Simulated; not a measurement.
What does this script print? It uses the program's Python interface.

`deck_c4h5fo.py`
```python
"""C4H5FO through the session interface."""

import logging
import sys

import dft

logging.basicConfig(stream=sys.stdout, format="[%(levelname)s] %(message)s")
logger = logging.getLogger("dft_job")
logger.setLevel(logging.INFO)

DECK = """
crystal:
  periodic: [false, false, false]
  atoms:
    - { symbol: O, position_ang: [1.466, 1.8732, -0.0022] }
    - { symbol: C, position_ang: [0.7275, 0.9147, 0.0605] }
    - { symbol: C, position_ang: [0.9328, -0.6036, -0.0632] }
    - { symbol: C, position_ang: [-0.6015, -0.7039, -0.2665] }
    - { symbol: F, position_ang: [-1.2205, -1.6683, 0.4518] }
    - { symbol: C, position_ang: [-0.7865, 0.7423, 0.2623] }
    - { symbol: H, position_ang: [1.3066, -1.0635, 0.8554] }
    - { symbol: H, position_ang: [1.5377, -0.9137, -0.9174] }
    - { symbol: H, position_ang: [-0.864, -0.782, -1.3303] }
    - { symbol: H, position_ang: [-1.4061, 1.3908, -0.3601] }
    - { symbol: H, position_ang: [-1.092, 0.8141, 1.3095] }
basis:
  gaussian: { orbitals: def2-SVP }
hamiltonian:
  xc: pbe0
"""

session = dft.Session.from_yaml(DECK)
rep = session.plan(threads=1).execute().report

for key in ("converged", "free_energy_ev", "reference_energy_ev", "n_frozen", "n_occupied", "n_virtual"):
    logger.info(f"{key:22s} {rep[key]}")
symbols = ["O", "C", "C", "C", "F", "C", "H", "H", "H", "H", "H"]
state = rep["mean_field"]["state"]
logger.info(f"mean field: {state['energy']['hartree']:.7f} Ha, <S^2> = {abs(state['spin_squared']):.4f}, stability: {state.get('stability', {}).get('kind')}")
```

```console
$ python deck_c4h5fo.py
[INFO] converged              True
[INFO] free_energy_ev         -8975.925370935174
[INFO] reference_energy_ev    -8975.925370935174
[INFO] n_frozen               0
[INFO] n_occupied             [23, 23]
[INFO] n_virtual              [86, 86]
[INFO] mean field: -329.8591733 Ha, <S^2> = 0.0000, stability: minimum
```

What to keep in mind:
- Total energies depend on the basis set; only differences at equal settings carry meaning.
- The geometry is a force-field or estimated start, not a minimum of this method, and the basis set is short of its limit.
- Wall time of the script: 2.7 s on 1 thread of Arm Neoverse V2, with other jobs on the host, peak memory 0.24 GiB.
